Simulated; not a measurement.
## hcp Co

Calculation: PBE (PAW).

Numerical settings: plane-wave cutoff 500 eV, 22×14×1 k mesh (along the axes of the cell as run), Fermi–Dirac smearing 0.1 eV, scalar-relativistic PAW data made under PBE.

Cell: relaxed at this level.

surface energy of the (10-10) face: 2.29 J/m²
work function of the (10-10) face: 4.73 eV

The slab of 12 atoms is relaxed and unreconstructed.

The computed numbers hold no vibrational or temperature effects.

Cost on a shared machine: around 100 core-minutes (rough).

The program is a code for electronic structure.
